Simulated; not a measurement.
**K3Sb (Fm-3m, No. 225; structure not from a measured cell)**

All values below come from r²SCAN+SOC (PAW).

Numerical settings: plane-wave cutoff 560 eV, 8×8×8 k mesh, Fermi–Dirac smearing 0.01 eV, PAW data made under PBE.

Cell (relaxed with PBEsol):

K3Sb is taken in the cubic space group Fm-3m (No. 225), Pearson symbol cF16. Lattice parameters: a = b = c = 8.389 Å, α = β = γ = 90.00°. K1 on 4b has 6 Sb at 4.194 Å (octahedral). K2 on 8c is surrounded by 4 Sb at 3.632 Å (tetrahedral). Sb on 4a is coordinated by 8 K at 3.632 Å and 6 K at 4.194 Å. (Neighbours: up to the widest gap in distance over summed covalent radii, below 1.35, at either atom; cation-cation and far metal-metal contacts left out.)
(The calculation used a cell of 4 atoms; values per cell refer to that cell.)

For K3Sb (Fm-3m, No. 225; structure not from a measured cell), the band gap is 1.30 eV (direct).

Note: cell and atoms aren't relaxed at this level (pressure 0.4 GPa).

Computed values are for the static lattice.

The result took around 3 core-minutes (rough).

The program is a quantum-chemistry and plane-wave code.
